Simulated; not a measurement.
Loss of H2O: C4H8O2 → C4H6O + H2O

Species: C4H8O2 `C=COCCO`, singlet; C4H6O (vinyl ether) `C=COC=C`, singlet; H2O (water) `O`, singlet. 

Shapes, held fixed at every level: PBE0-D4/def2-TZVP. Flexible molecules stand in one conformer, not always the lowest. Programs: an electronic-structure code. Electronic energies: no zero-point or thermal term.

(1) Estimate ΔE of this reaction.

Results:

(1) The highest level, CCSD(T)/CBS estimate, gives ΔE = +54.3 kJ/mol; the levels span +50.1 to +74.6. The column of differences is taken from that level and isn't an error. No measured value is set beside it here. The CBS estimate extrapolates MP2 from def2-TZVPP and def2-QZVPP and adds CCSD(T) − MP2 in the triple-zeta set, cores frozen.

```csv
level,kind,ΔE (kJ/mol),less CCSD(T)/CBS estimate
HF/def2-TZVPP,Hartree–Fock,+50.1,-4.2
PBE-D4/def2-TZVPP,GGA,+59.7,+5.4
B3LYP-D4/def2-TZVPP,global hybrid,+52.0,-2.3
PBE0-D4/def2-TZVPP,global hybrid,+70.2,+15.9
wB97M-V/def2-TZVPP,range-separated hybrid,+63.1,+8.8
wB97X-V/def2-TZVPP,range-separated hybrid,+74.6,+20.3
CCSD(T)/def2-TZVPP,coupled cluster or CI,+57.5,+3.2
CCSD(T)/CBS estimate,coupled cluster or CI,+54.3,0.0
```

Time and hardware: 20 of the runs behind this (inputs of 3 to 14 atoms) took 0.2 to 62 s of wall time each (median 1.8 s), on 2 to 4 threads of AMD EPYC 7R13 or Intel Xeon 6975P-C (where recorded), plus one NVIDIA H100 GPU for 6 of the runs. Some hosts and some GPUs were shared, so the times are rough. The program was a development build.
